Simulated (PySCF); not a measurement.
Compound: 2-oxetanone, C3H4O2.
Atom-mapped SMILES: `[O:1]=[C:2]1[CH2:3][CH2:4][O:5]1` (hydrogens: H6, H7 on C3; H8, H9 on C4)

Vertical excitations from PySCF (density fitting, frozen core in the response, grid level 2 and gas phase unless stated; continuum runs use non-equilibrium linear response for the excitations) on a GFN2-xTB geometry. Reference run:

```csv
settings,"S1, eV (f)","S2, eV (f)","S3, eV (f)","S4, eV (f)","S5, eV (f)","S6, eV (f)","T1, eV (Tamm–Dancoff)",mean α (au)
"PBE0/def2-SVPD, full TDDFT, 8 singlets",6.02 (0.001),7.70 (0.036),7.95 (0.050),8.26 (0.008),8.40 (0.026),8.59 (0.001),5.47,40.3
```

Q: What do these settings give: (1) BLYP/6-311G**, full TDDFT, 1 singlet; (2) wB97X/pcJ-1, level shift 0.3 Eh, full TDDFT, 25 singlets?

A: 
```tsv
settings	S1, eV (f)	S2, eV (f)	S3, eV (f)	S4, eV (f)	S5, eV (f)	S6, eV (f)	T1, eV (Tamm–Dancoff)	mean α (au)
BLYP/6-311G**, full TDDFT, 1 singlet	5.83 (0.001)	–	–	–	–	–	5.32	35.9
wB97X/pcJ-1, level shift 0.3 Eh, full TDDFT, 25 singlets	6.13 (0.001)	8.48 (0.091)	9.09 (0.003)	9.31 (0.043)	9.52 (0.016)	9.82 (0.002)	–	34.4
```

(1) S1 moves by -0.19 eV; functional and basis change together, so the shift can't be laid on one. (2) S1 moves by +0.11 eV; functional and basis change together, so the shift can't be laid on one. States are counted by energy in each run and needn't keep their character from row to row.

All basis functions are spherical, in the Pople sets too.

Q: Which orbital pairs make up S1 in each run, and how does it sit against the orbital gap?

A: 
```csv
settings,S1 configurations (weight),S1 (eV),orbital gap (eV),S1 − gap (eV)
"PBE0/def2-SVPD, full TDDFT, 8 singlets",H→L 0.98,6.02,8.34,-2.32
"BLYP/6-311G**, full TDDFT, 1 singlet",H→L 1.00,5.83,5.64,+0.19
"wB97X/pcJ-1, level shift 0.3 Eh, full TDDFT, 25 singlets",H→L 0.94,6.13,13.23,-7.10
```

Wall time of the runs with 9 atoms in the input: TDDFT PBE0/def2-SVPD, 9.2 s on one thread (processor not recorded); TDDFT BLYP/6-311G**, 14 s on one thread of Arm Neoverse N1; TDDFT wB97X/pcJ-1, 18 s on one thread of Arm Neoverse V2. This isn't a like-for-like benchmark. Some hosts were shared, so the times are rough.
